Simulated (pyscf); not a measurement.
**Four-centre exchange: `[NH2][SiH2][F]` + `[H][H]` → `[NH2][SiH2][F]` + `[H][H]`**

Gas phase, singlet surface, charge 0. Bonds broken: N1–H8, H4–H9. Bonds formed: N1–H4, H8–H9. Single points on ωB97X-D3(BJ)/def2-SVP structures (PySCF, gas phase).

Transition state (Å):

```xyz
9

N      1.0611    -0.4427     0.2363
Si     0.0883     0.6956     1.2207
F     -0.9696     1.3500     0.1950
H      0.6063    -1.1398    -0.5278
H      1.8020    -0.9752     0.7035
H      0.9744     1.7479     1.7643
H     -0.6323    -0.0614     2.2676
H      1.4566    -0.1868    -0.7907
H      1.0904    -1.0531    -1.8820
```

One imaginary mode, 1959i cm⁻¹; descent along it reached the two sides named.

```
bond   change  reactant side (Å)  saddle  product side
-----  ------  -----------------  ------  ------------
N1–H8  breaks              1.014   1.130           3.5
H4–H9  breaks              0.761   1.441           4.0
N1–H4   forms                3.4   1.130         1.014
H8–H9   forms                3.9   1.441         0.761
```

Electronic energies relative to the separated reactants (kJ/mol):

```json
[
 {"level": "ωB97X-D3(BJ)/def2-TZVP", "barrier": "325.7", "reaction energy": "0.0", "reverse barrier": "325.7"},
 {"level": "PBE/def2-TZVP", "barrier": "290.2", "reaction energy": "0.0", "reverse barrier": "290.2"},
 {"level": "r²SCAN/def2-TZVP", "barrier": "308.8", "reaction energy": "0.0", "reverse barrier": "308.8"},
 {"level": "B3LYP-D3(BJ)/def2-TZVP", "barrier": "313.5", "reaction energy": "0.0", "reverse barrier": "313.5"},
 {"level": "PBE0-D3(BJ)/def2-TZVP", "barrier": "305.3", "reaction energy": "0.0", "reverse barrier": "305.3"},
 {"level": "M06-2X/def2-TZVP", "barrier": "330.6", "reaction energy": "0.0", "reverse barrier": "330.6"},
 {"level": "ωB97M-D3(BJ)/def2-TZVP", "barrier": "317.4", "reaction energy": "0.0", "reverse barrier": "317.4"},
 {"level": "HF/def2-TZVP", "barrier": "375.1", "reaction energy": "0.0", "reverse barrier": "375.1"}
]
```

With ωB97M-D3(BJ)/def2-TZVP energies and thermal terms (ideal gas, 1 atm, RRHO with modes under 100 cm⁻¹ raised to 100, one conformer, R ln 2 for chiral ones without a mode under 150 cm⁻¹), in kJ/mol:

| T (K) | ΔH‡ | ΔG‡ | ΔH | ΔG |
|---|---|---|---|---|
| 298 | 311.2 | 344.3 | 0.0 | 0.0 |
| 600 | 307.8 | 379.4 | 0.0 | 0.0 |
| 900 | 307.6 | 415.3 | 0.0 | 0.0 |
| 1200 | 309.1 | 451.0 | 0.0 | 0.0 |

The same reactants have a lower exit, to F–SiH₃ + NH₃ (barrier +188.0 kJ/mol at ωB97M-D3(BJ)/def2-TZVP, against +317.4 kJ/mol here). Another saddle between the same species, by other bonds, lies lower (249.4 kJ/mol against 317.4 kJ/mol at ωB97M-D3(BJ)/def2-TZVP).
